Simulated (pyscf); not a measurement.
**Concerted two-bond exchange: H₂N–B(NH₂)–NH₂ (SMILES NB(N)N) + Cl• (SMILES [Cl]) -> •HN–B(NH₂)–Cl (SMILES [NH]B(N)Cl) + NH₃ (SMILES N)**

Gas phase, doublet surface, charge 0. Bonds broken: B1–N3, N9–H10. Bonds formed: B1–Cl2, N3–H10. Structures and frequencies: ωB97X-D3(BJ)/def2-SVP in PySCF.

Transition state (Å):

```xyz
11

B     -0.7272    -0.4863     0.2513
Cl    -0.3702    -1.9920    -0.8549
N      0.6334     0.2846     0.4645
N     -1.5526    -0.6435     1.4581
H      0.7427     0.7077     1.3850
H      1.4789    -0.2191     0.2054
H     -2.4852    -1.0042     1.2724
H     -1.1276    -1.2432     2.1619
N     -1.2163     0.5795    -0.7821
H     -0.0711     0.9881    -0.4857
H     -2.0317     0.6007    -1.3973
```

One imaginary mode, 1500i cm⁻¹; descent along it reached the two sides named, in the forms told below.

| bond | change | reactant side (Å) | saddle | product side |
|---|---|---|---|---|
| B1–N3 | breaks | 1.422 | 1.578 | 1.668 |
| N9–H10 | breaks | 1.013 | 1.252 | 2.7 |
| B1–Cl2 | forms | 3.0 | 1.902 | 1.887 |
| N3–H10 | forms | 2.7 | 1.376 | 1.022 |

Electronic energies relative to the separated reactants (eV):

```tsv
level	barrier	reaction energy	reverse barrier
ωB97X-D3(BJ)/def2-TZVP	1.22	+0.36	0.86
PBE/def2-TZVP	0.83	+0.20	0.62
r²SCAN/def2-TZVP	0.89	+0.18	0.71
B3LYP-D3(BJ)/def2-TZVP	1.25	+0.37	0.88
PBE0-D3(BJ)/def2-TZVP	0.99	+0.32	0.67
M06-2X/def2-TZVP	1.27	+0.50	0.77
ωB97M-D3(BJ)/def2-TZVP	1.27	+0.40	0.86
HF/def2-TZVP	2.11	+0.45	1.66
```

With ωB97M-D3(BJ)/def2-TZVP energies and thermal terms (ideal gas, 1 atm, RRHO with modes under 100 cm⁻¹ raised to 100, one conformer, R ln 2 for rigid chiral ones), in eV:

```csv
T (K),ΔH‡,ΔG‡,ΔH,ΔG
298,1.12,1.55,+0.31,+0.25
600,1.10,2.00,+0.28,+0.19
900,1.09,2.46,+0.25,+0.15
1200,1.09,2.91,+0.21,+0.13
```

On the reactant side the descent ends in what is likely a three-electron adduct, which functionals tend to overbind, 0.69 eV under the separated species and 1.90 eV under the saddle at ωB97X-D3(BJ)/def2-TZVP. On the product side the descent ends in an adduct with a B–N contact, 0.41 eV under the separated species and 1.27 eV under the saddle at ωB97X-D3(BJ)/def2-TZVP. What is counted as broken (B–N) persists as a longer contact in the product adduct; parting that adduct is a step of its own. Abstraction by the radical was not located in this set and often lies lower. One saddle was located; it need not be the lowest between these sides. Left out: orbital degeneracy and the spin-orbit lowering of Cl.
